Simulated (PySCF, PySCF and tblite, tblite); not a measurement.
# C₆H₁₁+: a path driven as a shift of bonds, and NMR exchange

How fast is a shift of bonds in C₆H₁₁+ (`[CH+]1CCCCC1`), and when do the exchanging lines merge?

Programs: PySCF 2.14.0 with density-fitted response routines of our own, and tblite 0.8.0. All values are computed, except where a source is named. Atoms count from 0 throughout.

### 1 The molecule as given

17 atoms, charge 1, multiplicity 1; geometry from: force field or distance geometry start.

Bonds of the start (Å): C0–C1 1.49, C0–C5 1.51, C0–H6 1.08, C1–C2 1.52, C1–H7 1.11, C1–H8 1.09, C2–C3 1.54, C2–H10 1.09, C2–H9 1.10, C3–C4 1.54, C3–H11 1.09, C3–H12 1.08, C4–C5 1.53, C4–H13 1.10, C4–H14 1.09, C5–H15 1.10, C5–H16 1.09.

### 2 GFN2-xTB relaxation, start minimum

What the job is given:

```
{"job": {"xc": "GFN2-xTB", "basis": "xTB", "kind": "relax"}, "charge": 1, "multiplicity": 1}
C      0.662200    -1.363700     0.204100
C      1.510900    -0.135300     0.158200
C      0.743300     1.118400     0.530000
C     -0.573200     1.236000    -0.267500
C     -1.442400    -0.012800    -0.041200
C     -0.708700    -1.296600    -0.421500
H      1.120400    -2.326600     0.346900
H      2.358700    -0.256700     0.868600
H      1.948100    -0.043800    -0.835500
H      0.505100     1.118300     1.605400
H      1.351100     2.003500     0.333400
H     -1.125600     2.118100     0.061800
H     -0.358000     1.350400    -1.316700
H     -2.352100     0.071800    -0.648700
H     -1.755700    -0.050000     1.004900
H     -1.297600    -2.160100    -0.087800
H     -0.593500    -1.359100    -1.504400
```

Started as:

```sh
$ OMP_NUM_THREADS=1 python ens_run.py task.json out
```

The driver reads the study from task.json and runs its stages one after another.

Log:

```text
step      E/eV     max force
  0    -488.81298    3.396
  1    -489.07798    1.569
  2    -489.15014    0.881
  3    -489.19184    0.297
  4    -489.19903    0.199
  5    -489.20224    0.173
  6    -489.20674    0.187
  7    -489.21201    0.223
  8    -489.21595    0.136
  9    -489.21827    0.127
 10    -489.22053    0.140
 11    -489.22425    0.193
 12    -489.22988    0.248
 13    -489.23663    0.226
 14    -489.24348    0.219
 15    -489.25122    0.306
 16    -489.26043    0.344
 17    -489.27111    0.330
 18    -489.28018    0.252
 19    -489.28625    0.204
 20    -489.29079    0.164
 21    -489.29445    0.181
 22    -489.29682    0.181
 23    -489.29840    0.137
 24    -489.29988    0.092
 25    -489.30249    0.123
 26    -489.30497    0.124
 27    -489.30768    0.088
 28    -489.30909    0.101
 29    -489.31023    0.113
 30    -489.31145    0.104
 31    -489.31281    0.077
 32    -489.31395    0.064
 33    -489.31463    0.047
 34    -489.31501    0.051
 35    -489.31530    0.043
 36    -489.31554    0.044
 37    -489.31569    0.030
 38    -489.31582    0.023
 39    -489.31595    0.035
 40    -489.31611    0.030
 41    -489.31631    0.047
 42    -489.31654    0.044
 43    -489.31677    0.030
 44    -489.31694    0.027
 45    -489.31704    0.026
 46    -489.31710    0.019
 47    -489.31716    0.018
 48    -489.31720    0.014
 49    -489.31723    0.014
 50    -489.31725    0.014
 51    -489.31728    0.011
 52    -489.31730    0.009
 53    -489.31731    0.009
 54    -489.31732    0.009
 55    -489.31733    0.007
 56    -489.31733    0.006
 57    -489.31734    0.004
 58    -489.31734    0.004
 59    -489.31734    0.003
```

The energy fell by 0.504 eV, and the atoms moved 0.27 Å (root mean square).

### 3 Relaxed scan, to the middle

What the job is given:

```
{"job": {"xc": "GFN2-xTB", "basis": "xTB", "coordinate": [["d", [7, 1], 1], ["d", [7, 0], -1]], "kind": "drive"}, "charge": 1, "multiplicity": 1}
C      0.700690    -1.276397    -0.134828
C      1.475779    -0.137984     0.255692
C      0.707804     1.145847     0.543608
C     -0.556726     1.222572    -0.305538
C     -1.452436     0.020174    -0.026362
C     -0.718474    -1.281631    -0.322545
H      1.234589    -2.201647    -0.331180
H      2.138258    -0.420115     1.090240
H      2.224751     0.009455    -0.544256
H      0.433836     1.177409     1.599657
H      1.346537     2.007731     0.353990
H     -1.094681     2.141741    -0.081696
H     -0.287811     1.241933    -1.363257
H     -2.361098     0.075385    -0.624828
H     -1.758410     0.035669     1.021225
H     -1.152167    -2.135056     0.223950
H     -0.887439    -1.613057    -1.363783
```

Log:

```text
point  coordinate     E/eV
  0     -0.829     -489.28446
  1     -0.670     -489.22142
  2     -0.510     -489.14691
  3     -0.343     -489.07318
  4     -0.172     -489.03003
  5     -0.001     -489.01383
```

Hardware: 1 thread of Arm Neoverse V1, shared host.

The highest point is number 5, 6.2 kcal/mol above the first.

### 4 Relaxed scan, from the middle, back

What the job is given:

```
{"job": {"xc": "GFN2-xTB", "basis": "xTB", "coordinate": [["d", [7, 1], 1], ["d", [7, 0], -1]], "kind": "drive"}, "charge": 1, "multiplicity": 1}
C      0.794983    -1.235159    -0.157363
C      1.459159    -0.049897     0.214054
C      0.765774     1.259393     0.316555
C     -0.634916     1.216201    -0.295715
C     -1.380066    -0.043921     0.134009
C     -0.664762    -1.282213    -0.401575
H      1.372146    -2.112099    -0.437001
H      1.075904    -0.938243     1.066950
H      2.544982    -0.036896     0.238907
H      0.722428     1.581722     1.361392
H      1.383455     2.005027    -0.190414
H     -1.190564     2.102228     0.002992
H     -0.550024     1.230058    -1.382634
H     -2.399926    -0.019860    -0.246219
H     -1.440873    -0.088316     1.223420
H     -1.093395    -2.199261     0.010922
H     -0.791885    -1.357781    -1.488035
```

Log:

```text
point  coordinate     E/eV
  0     -0.129     -489.02306
  1     -0.258     -489.05124
  2     -0.384     -489.09374
  3     -0.509     -489.14731
  4     -0.628     -489.19907
  5     -0.749     -489.25270
  6     -0.865     -489.29746
  7     -0.972     -489.31655
```

### 5 Relaxed scan, from the middle, on

job is that of step 4.

Log:

```text
point  coordinate     E/eV
  0      0.125     -489.01756
  1      0.255     -489.04148
  2      0.384     -489.08740
  3      0.511     -489.14744
  4      0.632     -489.21118
  5      0.751     -489.27128
  6      0.859     -489.30661
  7      0.965     -489.31483
```

### 6 Nudged elastic band, leg 1

What the job is given:

```
{"job": {"xc": "GFN2-xTB", "basis": "xTB", "kind": "neb"}, "charge": 1, "multiplicity": 1}
C      0.704121    -1.270744    -0.135391
C      1.472814    -0.127545     0.253806
C      0.698372     1.153398     0.538312
C     -0.568284     1.219703    -0.308653
C     -1.456279     0.012917    -0.023625
C     -0.715352    -1.284839    -0.319823
H      1.243415    -2.192696    -0.332556
H      2.132567    -0.406210     1.091841
H      2.225053     0.022203    -0.542575
H      0.426594     1.188400     1.594944
H      1.332262     2.017802     0.343353
H     -1.111189     2.136523    -0.087368
H     -0.301187     1.237119    -1.366917
H     -2.367130     0.061090    -0.619377
H     -1.758755     0.029275     1.025068
H     -1.142718    -2.139790     0.229022
H     -0.884839    -1.619229    -1.360021
```

Log:

```text
image   E - E0 / eV
  0       0.0000
  1       0.0184
  2       0.0530
  3       0.1817
  4       0.3037
  5       0.0431
  6      -0.0000
```

The highest point is number 4, 7.0 kcal/mol above the first.

### 7 Saddle search, leg 1

What the job is given:

```
{"job": {"xc": "GFN2-xTB", "basis": "xTB", "kind": "saddle"}, "charge": 1, "multiplicity": 1}
C      0.797393    -1.242200    -0.148797
C      1.463237    -0.052851     0.207301
C      0.770343     1.256652     0.307702
C     -0.635398     1.217610    -0.294021
C     -1.377866    -0.043574     0.136165
C     -0.663686    -1.285360    -0.393233
H      1.374752    -2.120840    -0.424161
H      1.082680    -0.941550     1.066096
H      2.548698    -0.037324     0.233946
H      0.736454     1.573381     1.354727
H      1.382466     2.005985    -0.201373
H     -1.188005     2.103037     0.014957
H     -0.560556     1.236969    -1.381893
H     -2.395045    -0.021186    -0.250434
H     -1.444005    -0.084710     1.225293
H     -1.095928    -2.197122     0.026317
H     -0.795536    -1.366915    -1.478592
```

Log:

```text
step      E/eV     max force
  0    -489.01366   0.0309
  1    -489.01479   0.0240
  2    -489.01482   0.0010
lowest wavenumbers (cm-1): -458.3 146.1 272.5 398.6 446.0 472.7
```

Point group C1; 1 imaginary mode, 458i cm⁻¹, carried by H7, C0, C1. Steps downhill from it reached both ends.

### 8 DFT refinement, start: B3LYP-D3(BJ)/def2-SVP

What the job is given:

```
{"job": {"xc": "B3LYP", "basis": "def2-SVP", "kind": "refine"}, "charge": 1, "multiplicity": 1}
C      0.700690    -1.276397    -0.134828
C      1.475779    -0.137984     0.255692
C      0.707804     1.145847     0.543608
C     -0.556726     1.222572    -0.305538
C     -1.452436     0.020174    -0.026362
C     -0.718474    -1.281631    -0.322545
H      1.234589    -2.201647    -0.331180
H      2.138258    -0.420115     1.090240
H      2.224751     0.009455    -0.544256
H      0.433836     1.177409     1.599657
H      1.346537     2.007731     0.353990
H     -1.094681     2.141741    -0.081696
H     -0.287811     1.241933    -1.363257
H     -2.361098     0.075385    -0.624828
H     -1.758410     0.035669     1.021225
H     -1.152167    -2.135056     0.223950
H     -0.887439    -1.613057    -1.363783
```

Log:

```text
step      E/eV     max force
  0     -6389.45953   0.8323
  1     -6389.54419   0.1967
  2     -6389.54870   0.2624
  3     -6389.55212   0.0776
  4     -6389.55454   0.0470
  5     -6389.55503   0.1177
  6     -6389.55411   0.1695
  7     -6389.55508   0.0732
  8     -6389.55521   0.0717
  9     -6389.55543   0.0036
```

Wall time 1.9 min (1 thread of Arm Neoverse V1, shared host); peak memory 0.63 GiB.

The energy fell by 0.096 eV, and the atoms moved 0.13 Å (root mean square).

DFT refinement, saddle of leg 1: B3LYP-D3(BJ)/def2-SVP:

What the job is given:

```
{"job": {"xc": "B3LYP", "basis": "def2-SVP", "kind": "refine"}, "charge": 1, "multiplicity": 1}
C      0.797269    -1.243427    -0.141342
C      1.460998    -0.053989     0.216669
C      0.773990     1.258294     0.293698
C     -0.641226     1.217530    -0.286711
C     -1.374767    -0.050243     0.140650
C     -0.660231    -1.282939    -0.408002
H      1.374350    -2.126579    -0.400992
H      1.050937    -0.937935     1.075767
H      2.546074    -0.044887     0.270191
H      0.760406     1.607686     1.330915
H      1.387171     1.985154    -0.246492
H     -1.192635     2.097386     0.039071
H     -0.584600     1.248828    -1.375138
H     -2.397714    -0.027977    -0.230657
H     -1.424965    -0.102715     1.230185
H     -1.096040    -2.203174    -0.011797
H     -0.779015    -1.341014    -1.496017
```

Log:

```text
step      E/eV     max force
  0     -6389.32963   1.1012
  1     -6389.44373   0.4771
  2     -6389.44657   0.2740
  3     -6389.45127   0.0617
  4     -6389.45152   0.0180
  5     -6389.44913   0.1441
  6     -6389.45150   0.0172
  7     -6389.45154   0.0028
```

It took 94 s on 1 thread of Arm Neoverse V1, shared host; peak memory 0.58 GiB.


### 9 Shieldings, start: PBE0/pcSseg-1

What the job is given:

```
{"job": {"kind": "nmr", "xc": "PBE0", "basis": "pcSseg-1", "pop": false}, "charge": 1, "multiplicity": 1}
C      0.685115    -1.312279    -0.005427
C      1.473984    -0.136795     0.271423
C      0.715426     1.165101     0.543405
C     -0.576353     1.245749    -0.277479
C     -1.470781     0.025447    -0.032677
C     -0.724788    -1.282761    -0.308883
H      1.207758    -2.278561    -0.077632
H      2.291054    -0.383233     0.979661
H      2.067630    -0.090171    -0.687534
H      0.483909     1.209500     1.620521
H      1.375999     2.018241     0.334571
H     -1.122719     2.164651    -0.021791
H     -0.333335     1.322856    -1.352538
H     -2.376695     0.062506    -0.653795
H     -1.814320     0.010759     1.014948
H     -1.213177    -2.209671     0.054794
H     -0.675706    -1.519308    -1.411476
```

Log:

```text
coarse grid: 13336 points
cycle   1  E = -234.5544888680  dE =  8.627e-01  |g| = 3.756e-01  |ddm| = 3.475e+00
cycle   2  E = -234.5348761461  dE =  1.961e-02  |g| = 4.760e-01  |ddm| = 9.311e-01
cycle   3  E = -234.5941726407  dE = -5.930e-02  |g| = 4.687e-02  |ddm| = 4.541e-01
cycle   4  E = -234.5946486187  dE = -4.760e-04  |g| = 2.053e-02  |ddm| = 5.840e-02
cycle   5  E = -234.5947527296  dE = -1.041e-04  |g| = 5.985e-03  |ddm| = 2.251e-02
cycle   6  E = -234.5947612273  dE = -8.498e-06  |g| = 6.969e-04  |ddm| = 6.206e-03
final grid: 126344 points
cycle   7  E = -234.6313920943  dE = -3.349e-05  |g| = 7.234e-03  |ddm| = 2.833e-02
cycle   8  E = -234.6313864436  dE =  5.651e-06  |g| = 8.763e-03  |ddm| = 1.313e-02
cycle   9  E = -234.6314059779  dE = -1.953e-05  |g| = 3.685e-04  |ddm| = 7.344e-03
cycle  10  E = -234.6314060067  dE = -2.879e-08  |g| = 9.428e-05  |ddm| = 4.809e-04
cycle  11  E = -234.6314060084  dE = -1.677e-09  |g| = 4.659e-05  |ddm| = 1.180e-04
cycle  12  E = -234.6314060089  dE = -5.207e-10  |g| = 7.502e-06  |ddm| = 3.847e-05
converged SCF energy = -234.6314060089

GIAO shielding tensors (ppm)
atom      isotropic    diamagn.    paramagn.     s11        s22        s33       span
  0 C     -151.437     259.841    -411.279   -396.946   -209.237    151.871    548.816
  1 C      113.487     253.584    -140.097     57.937    117.736    164.787    106.850
  2 C      160.471     247.247     -86.776    150.064    163.638    167.712     17.648
  3 C      160.950     248.001     -87.051    154.880    159.527    168.443     13.563
  4 C      160.491     247.254     -86.763    150.076    163.633    167.764     17.689
  5 C      113.522     253.585    -140.062     57.992    117.776    164.798    106.806
  6 H       18.179      28.639     -10.461      7.516     21.728     25.292     17.776
  7 H       25.942      26.821      -0.879     21.955     24.939     30.931      8.977
  8 H       27.253      27.246       0.007     23.123     25.678     32.958      9.835
  9 H       29.035      29.437      -0.402     24.857     27.095     35.152     10.295
 10 H       28.705      28.353       0.352     23.773     26.810     35.532     11.760
 11 H       28.681      28.514       0.168     23.752     26.745     35.546     11.795
 12 H       29.488      30.399      -0.911     24.837     28.018     35.609     10.772
 13 H       28.705      28.354       0.351     23.772     26.810     35.533     11.761
 14 H       29.036      29.441      -0.405     24.859     27.095     35.154     10.295
 15 H       25.944      26.822      -0.878     21.955     24.941     30.936      8.981
 16 H       27.253      27.249       0.004     23.125     25.678     32.956      9.832
```

Run time: 15 s. Hardware: 1 thread of Arm Neoverse V1, shared host; peak memory 0.76 GiB.

This run: HOMO -13.91 eV, LUMO -8.69 eV.

[end of part 1 of 2]
